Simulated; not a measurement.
`C=CC(C)(F)Cl` and `C=CC(C)Cl` differ in one atom or group.

PBE0-D4/def2-TZVP geometries, multiplicity 1. Each molecule was computed in one conformer, which needn't be the lowest.

```json
{"property": "HOMO–LUMO gap (B3LYP/def2-TZVPP) / eV", "`C=CC(C)(F)Cl`": "7.00"}
{"property": "size of the dipole moment (B3LYP/def2-TZVPP) / D", "`C=CC(C)(F)Cl`": "2.21"}
{"property": "HOMO energy (PBE/def2-TZVPP) / eV", "`C=CC(C)(F)Cl`": "-6.83"}
{"property": "HOMO–LUMO gap (PBE0/def2-TZVPP) / eV", "`C=CC(C)(F)Cl`": "7.48"}
{"property": "HOMO energy (ωB97M-V/def2-TZVPP) / eV", "`C=CC(C)(F)Cl`": "-10.28"}
{"property": "size of the dipole moment (PBE/def2-TZVPP) / D", "`C=CC(C)(F)Cl`": "2.11"}
```

Task: Give the same properties after the change, and the shifts. (Estimate.)

Result: the program gave:
```json
{"property": "HOMO–LUMO gap (B3LYP/def2-TZVPP) / eV", "`C=CC(C)Cl`": "6.99", "shift": "-0.01"}
{"property": "size of the dipole moment (B3LYP/def2-TZVPP) / D", "`C=CC(C)Cl`": "2.01", "shift": "-0.20"}
{"property": "HOMO energy (PBE/def2-TZVPP) / eV", "`C=CC(C)Cl`": "-6.63", "shift": "0.20"}
{"property": "HOMO–LUMO gap (PBE0/def2-TZVPP) / eV", "`C=CC(C)Cl`": "7.47", "shift": "-0.01"}
{"property": "HOMO energy (ωB97M-V/def2-TZVPP) / eV", "`C=CC(C)Cl`": "-10.05", "shift": "0.23"}
{"property": "size of the dipole moment (PBE/def2-TZVPP) / D", "`C=CC(C)Cl`": "1.94", "shift": "-0.17"}
```

Dipoles are sizes alone; their direction can turn.

B3LYP here is the variant with VWN-RPA as its local correlation; programs differ in this.

Positive LUMOs are unbound, so they and the gaps depend on the basis.

Wall-clock times of runs on species here (12 atoms): PBE0-D4/def2-TZVPP single point (2 runs), 3.2 to 3.9 s each; B97M-V/def2-TZVPP single point, 10 s; wB97M-V/def2-TZVPP single point (2 runs), 11 to 15 s each; PBE0-D4/def2-TZVP relaxation (2 runs), 30 to 39 s each; PBE0-D4/def2-TZVP vibrational analysis, 2.8 min. They ran on 4 threads of Arm Neoverse V1. The hosts were shared with other jobs. The program was a development build.
